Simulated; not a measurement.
A nudged elastic band was laid between two geometries of C₂H₅FN (9 atoms, charge 1, multiplicity 1).

Method: RKS B3LYP-D4/def2-SVP.

| Property | Result |
| --- | --- |
| movable images | 9 |
| climbing image | yes |
| spring | 5.0 eV/Å² |
| optimiser | quadratic models (default) |
| start path | through a guess of the saddle point |
| force threshold | 0.05 eV/Å |
| iteration limit | 60 |
| end points | relaxed |

Initial state:

```xyz
9
Properties=species:S:1:pos:R:3
N -0.255 1.177 -0.540
C 0.397 0.078 -0.436
C 0.026 -0.924 0.592
F -1.033 -0.473 1.314
H -1.040 1.358 0.098
H -0.026 1.891 -1.237
H 1.236 -0.116 -1.118
H 0.906 -1.109 1.242
H -0.212 -1.882 0.085
```

Final state:

```xyz
9
Properties=species:S:1:pos:R:3
N -0.255 1.177 -0.540
C 0.398 0.078 -0.437
C 0.026 -0.924 0.592
F -1.033 -0.472 1.314
H -0.027 1.891 -1.237
H -1.040 1.357 0.099
H 1.236 -0.116 -1.118
H 0.906 -1.109 1.242
H -0.212 -1.882 0.086
```

(1) What changes between the two ends?

(2) What energy profile does the band end with?

(3) What is the geometry of the highest image?

(4) What are the harmonic wavenumbers there?

Results:

(1) No bond is made or broken. The dihedral H5–N1–C2–C3 goes from 0 to -180°. The two ends are copies of one structure, up to a mirror image or an exchange of like atoms.

(2) The run converged. The highest image is number 5 of 0 to 10, 61.9 kcal/mol above the ends, which have the same energy within 2 meV. A vibrational analysis at the climbing image gives one clearly imaginary mode, 1330i cm⁻¹: a first-order saddle point. Limits of this set-up: the dipole of an ion depends on the origin.

| image | path coordinate (Å) | energy (kcal/mol) | dihedral H5–N1–C2–C3 (°) |
| --- | --- | --- | --- |
| 0 | 0.00 | 0.0 | 0 |
| 1 | 0.39 | 3.0 | 13 |
| 2 | 0.78 | 12.8 | 25 |
| 3 | 1.17 | 29.8 | 34 |
| 4 | 1.55 | 50.3 | 41 |
| 5 | 1.94 | 61.9 | 54 |
| 6 | 2.33 | 50.4 | 80 |
| 7 | 2.72 | 29.9 | 109 |
| 8 | 3.11 | 12.9 | 137 |
| 9 | 3.49 | 3.0 | 161 |
| 10 | 3.88 | 0.0 | -180 |

(3) 
```xyz
9
Properties=species:S:1:pos:R:3
N -0.057 1.327 -0.686
C 0.509 0.124 -0.392
C -0.049 -0.867 0.503
F -1.218 -0.513 1.053
H -0.257 1.827 0.205
H -1.033 1.165 -1.013
H 1.476 -0.131 -0.869
H 0.740 -1.099 1.268
H -0.112 -1.832 -0.069
```

(4) 1330i, 191, 230, 484, 691, 788, 821, 943, 1140, 1170, 1238, 1245, 1290, 1392, 1449, 1509, 2897, 2900, 3089, 3303, 3317 cm⁻¹.

Run time: 3.5 min on 1 thread of Intel(R) Xeon(R) Platinum 8375C CPU @ 2.90GHz (Ice Lake), with other jobs on the host, peak memory 0.25 GiB.
